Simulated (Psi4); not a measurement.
# UM06-L/cc-pVTZ run of BN (boron nitride)

Aim: the energy change on altering one bond length of BN (boron nitride) at UM06-L/cc-pVTZ, from 2 runs. 

The results are computed with Psi4 1.11.

10 further runs of the same task are left out: 8 that didn't finish, 2 set aside as unsound or not needed.

### 1 Starting point

The species is BN (2 atoms), meant as a triplet with charge 0. As SMILES, `B#N`. The coordinates come from a PBE0-D4/def2-TZVP relaxation.

Bond lengths: B1–N2 1.315 Å.

### 2 The energy at UM06-L/cc-pVTZ

bn.xyz reads:

```xyz
2
BN
B      0.000000     0.000000    -0.023520
N      0.000000     0.000000     1.291950
```

run.py reads:

```python
import psi4

psi4.set_memory('2200 MB')
psi4.set_num_threads(1)
psi4.set_output_file('bn.out', False)

with open('bn.xyz') as f:
    atoms = ''.join(f.readlines()[2:])
m = psi4.geometry('0 3\n' + atoms + 'symmetry c1')

options = {'reference': 'uks', 'puream': True, 'e_convergence': 1e-09, 'd_convergence': 1e-08, 'scf_type': 'pk', 'dft_radial_points': 99, 'dft_spherical_points': 590, 'maxiter': 100}
psi4.set_options(options)

energy_value, wavefunction = psi4.energy('m06-l/cc-pVTZ', return_wfn=True)
psi4.oeprop(wavefunction, 'MULLIKEN_CHARGES', 'WIBERG_LOWDIN_INDICES', 'LOWDIN_CHARGES', title='M06-L')
print(f'total energy {energy_value:.8f} hartree = {energy_value * 27.211386:.5f} eV')
```

On the command line:

```bash
$ python run.py
```

bn.out:

```text
[...]
  Running in c1 symmetry.
[...]
  Nuclear repulsion =   14.079532314267903
[...]
  Multiplicity = 3
[...]
  Nalpha       = 7
  Nbeta        = 5
[...]
    Number of basis functions: 60
[...]
   @UKS iter   1:   -79.26024335608888   -4.10364e-01   9.95899e-03 DIIS/ADIIS
[...]
   @UKS iter  34:   -79.43123805249563   -1.13687e-12   4.50015e-09 DIIS
[...]
   @S^2 Observed:                2.006159611E+00
[...]
    Orbital Energies [Eh]
    ---------------------
    Alpha Occupied:
       1A    -14.222009     2A     -6.722584     3A     -0.817439
       4A     -0.377028     5A     -0.340152     6A     -0.298455
       7A     -0.284620
    Alpha Virtual:
       8A     -0.061105     9A     -0.038067    10A      0.120123
      11A      0.189798    12A      0.194834    13A      0.203526
      14A      0.355635    15A      0.367836    16A      0.371159
      17A      0.473689    18A      0.487293    19A      0.503732
      20A      0.515884    21A      0.531287    22A      0.805080
      23A      0.881471    24A      1.082476    25A      1.084693
[...]
  @UKS Final Energy:   -79.43123805249563
   => Energetics <=
    Nuclear Repulsion Energy =             14.0795323142679027
    One-Electron Energy =                -134.6211414493202483
    Two-Electron Energy =                  51.9490248360605165
    DFT Exchange-Correlation Energy =     -10.8386537535038077
    Empirical Dispersion Energy =           0.0000000000000000
    VV10 Nonlocal Energy =                  0.0000000000000000
    Total Energy =                        -79.4312380524956296
[...]
 Multipole Moments:
 ------------------------------------------------------------------------------------
     Multipole            Electronic (a.u.)      Nuclear  (a.u.)        Total (a.u.)
 ------------------------------------------------------------------------------------
 L = 1.  Multiply by 2.5417464519 to convert [e a0] to [Debye]
 Dipole X            :          0.0000000            0.0000000            0.0000000
 Dipole Y            :          0.0000000            0.0000000            0.0000000
 Dipole Z            :         -1.4939768            0.7006475           -0.7933293
 Magnitude           :                                                    0.7933293
[...]
  Mulliken Charges: (a.u.)
   Center  Symbol    Alpha    Beta     Spin     Total
       1     B     2.99164  1.83809  1.15355  0.17028
       2     N     4.00836  3.16191  0.84645 -0.17028
   Total alpha =  7.00000, Total beta =  5.00000, Total charge =  0.00000
  Lowdin Charges: (a.u.)
   Center  Symbol    Alpha    Beta     Spin     Total
       1     B     3.22905  2.00901  1.22004 -0.23806
       2     N     3.77095  2.99099  0.77996  0.23806
  Total alpha =  7.00000, Total beta =  5.00000, Total charge =  0.00000
[...]
```

Standard output:

```text
total energy -79.43123805 hartree = -2161.43408 eV
```

Wall time 52 s (1 thread of Intel Xeon at 2.50GHz (Skylake/Cascade Lake), shared host); peak memory 0.72 GiB.

### 3 The distorted shape: energy and forces at UM06-L/cc-pVTZ

job.in reads:

```
memory 2200 MB

molecule molecule1 {
  0 3
  B      0.000000     0.000000    -1.602050
  N      0.000000     0.000000     1.291950
  symmetry c1
  no_reorient
  no_com
}

set reference uks
set puream true
set e_convergence 1e-09
set d_convergence 1e-08
set scf_type pk
set dft_radial_points 99
set dft_spherical_points 590
set maxiter 100

e, wfn = gradient("m06-l/cc-pVTZ", return_wfn=True)
oeprop(wfn, "DIPOLE", "QUADRUPOLE", "LOWDIN_CHARGES", title="M06-L")
print_variables()
```

On the command line:

```bash
$ psi4 job.in job.out -n 1
```

job.out:

```text
[...]
  Running in c1 symmetry.
[...]
  Nuclear repulsion =    6.399862603127159
[...]
  Multiplicity = 3
[...]
  Nalpha       = 7
  Nbeta        = 5
[...]
    Number of basis functions: 60
[...]
   @UKS iter   1:   -79.02014272645943   -5.99314e-01   8.46816e-03 DIIS/ADIIS
[...]
   @UKS iter  43:   -79.25259579569199   -5.47814e-10   9.41487e-09 DIIS
[...]
   @S^2 Observed:                2.949632854E+00
[...]
    Orbital Energies [Eh]
    ---------------------
    Alpha Occupied:
       1A    -14.282476     2A     -6.744569     3A     -0.790815
       4A     -0.345601     5A     -0.316851     6A     -0.314091
       7A     -0.305080
    Alpha Virtual:
       8A     -0.103740     9A     -0.093386    10A     -0.076642
      11A      0.223514    12A      0.224577    13A      0.236710
      14A      0.272399    15A      0.361707    16A      0.378068
      17A      0.394081    18A      0.411576    19A      0.422049
      20A      0.459430    21A      0.489022    22A      0.496272
      23A      0.734251    24A      0.975208    25A      0.975260
[...]
  @UKS Final Energy:   -79.25259579569199
   => Energetics <=
    Nuclear Repulsion Energy =              6.3998626031271595
    One-Electron Energy =                -119.1407175311369286
    Two-Electron Energy =                  44.1715885531338159
    DFT Exchange-Correlation Energy =     -10.6833294208160368
    Empirical Dispersion Energy =           0.0000000000000000
    VV10 Nonlocal Energy =                  0.0000000000000000
    Total Energy =                        -79.2525957956919882
[...]
  -Total Gradient:
     Atom            X                  Y                   Z
    ------   -----------------  -----------------  -----------------
       1        0.000000000364    -0.000000000074    -0.005816962991
       2       -0.000000000365     0.000000000076     0.005846986420
[...]
 Multipole Moments:
 ------------------------------------------------------------------------------------
     Multipole            Electronic (a.u.)      Nuclear  (a.u.)        Total (a.u.)
 ------------------------------------------------------------------------------------
 L = 1.  Multiply by 2.5417464519 to convert [e a0] to [Debye]
 Dipole X            :          0.0000000            0.0000000            0.0000000
 Dipole Y            :          0.0000001            0.0000000            0.0000001
 Dipole Z            :         -2.0901690            1.9528430           -0.1373260
 Magnitude           :                                                    0.1373260
 L = 2.  Multiply by 1.3450342976 to convert [e a0^2] to [Debye ang]
 Quadrupole XX       :        -10.4329345            0.0000000          -10.4329345
 Quadrupole XY       :          0.7226708            0.0000000            0.7226708
[...]
```

Run time: 65 s. Hardware: 1 thread of Intel Xeon at 2.50GHz (Skylake/Cascade Lake), shared host; peak memory 0.69 GiB.

### 4 Outcome

Level: UM06-L/cc-pVTZ.

| quantity | value |
| --- | --- |
| first shape: total energy | -79.43124 Eh |
| first shape: dipole moment | 2.02 D |
| first shape: HOMO energy (highest over α and β) | -7.39 eV |
| first shape: LUMO energy (lowest over α and β) | -5.83 eV |
| first shape: ⟨S²⟩ | 2.006 |
| distorted shape: total energy | -79.25260 Eh |
| distorted shape: dipole moment | 0.35 D |
| distorted shape: HOMO energy (highest over α and β) | -4.57 eV |
| distorted shape: LUMO energy (lowest over α and β) | -3.91 eV |
| distorted shape: ⟨S²⟩ | 2.950 |
| distorted shape: largest force on an atom | 0.301 eV/Å |
| energy change with the B1–N2 bond stretched from 1.315 to 2.894 Å | 4.861 eV |

With the B1–N2 bond stretched from 1.315 to 2.894 Å the energy rises by 4.86 eV (469 kJ/mol). The first shape isn't relaxed at this level, so the change isn't measured from a minimum. ⟨S²⟩ (distorted shape) is 2.95 where a pure triplet has 2.00: the reference is spin-contaminated.
